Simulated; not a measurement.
Compare A (`CC(F)=C=N`) with its isomer B (`N=C=CCF`).

Calculated with an electronic-structure code (gas phase, PBE0-D4/def2-TZVP geometries, no zero-point term in ΔE). CBS: MP2 limit from def2 TZ/QZ plus the TZ coupled-cluster correction, frozen cores. DFT in def2-TZVPP. B3LYP here is the variant with VWN-RPA as its local correlation; programs differ in this. One conformer a species, not always the lowest.

**Question.** Which isomer does CCSD(T)/CBS put lower? Give the gap. (An estimate is asked.)

**Answer.** Computed: B, by 4.2 kcal/mol.

**Question.** Give E(B) − E(A) in kcal/mol with B3LYP, BLYP-D4, B2PLYP, B3LYP-D4, LDA (SPW92), PBE-D4, CCSD(T)/def2-TZVPP. (An estimate is asked.)

**Answer.** Computed: B3LYP -4.0, BLYP-D4 -3.3, B2PLYP -4.4, B3LYP-D4 -4.0, LDA (SPW92) -2.3, PBE-D4 -2.8, CCSD(T)/def2-TZVPP -4.2. None reverses the order clearly.

**Question.** Does the order hold for the free energy at 298.15 K (harmonic terms from PBE0-D4)? (Best estimate.)

**Answer.** Computed: Yes: G(B) − G(A) = -4.5 kcal/mol, for one conformer each.

Largest T1 diagnostic: 0.013.

Leaving LDA and LC-ωPBE aside and taking each functional with its dispersion term where it has one, the values, not all of them listed here, spread over 2.2 kcal/mol, from BHLYP-D4 to PBE-D4. From BLYP to BHLYP (50 % exact exchange), in def2-TZVPP and without D4, E(B) − E(A) moves by −1.8 kcal/mol.

Wall times of runs on species here (9 atoms): BLYP-D4/def2-TZVPP single point (2 runs), 1.9 to 2.2 s each; LC-wPBE/def2-TZVPP single point (2 runs), 2.4 to 2.8 s each; B3LYP-D4/def2-TZVPP single point (2 runs), 3.6 to 4.4 s each; PBE0-D4/def2-TZVP vibrational analysis (2 runs), 1.8 to 2.3 min each. They ran on 2 threads of Arm Neoverse V2. The hosts were shared, so the times are rough. The program was a development build.
